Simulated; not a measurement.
Cartesian coordinates in Å:
```
N 0.4407 -2.3675 1.4209
C 0.4412 -1.5005 0.6638
C 0.4337 -0.4171 -0.2707
C -0.8530 0.3328 -0.5112
C 0.2487 0.9898 0.2414
H 1.0954 -0.5572 -1.1168
H -1.0461 0.6445 -1.5292
H -1.7225 0.0029 0.0414
H 0.1352 1.1108 1.3103
H 0.8267 1.7614 -0.2498
```

The species carries charge 0 and has multiplicity 1.

Task: List the CAM-B3LYP/def2-TZVPP orbital energies in eV. (An estimate is asked.)

Result: the program gave: Occupied: -391.43, -280.44, -279.85, -279.77, -279.76, -27.29, -26.43, -20.81, -19.35, -17.16, -15.98, -13.69, -12.71, -12.30, -11.94, -11.64, -10.49, -9.91. Lowest empty: 1.46, 1.90, 2.34, 2.44, 2.94, 3.09, 4.55, 4.64.
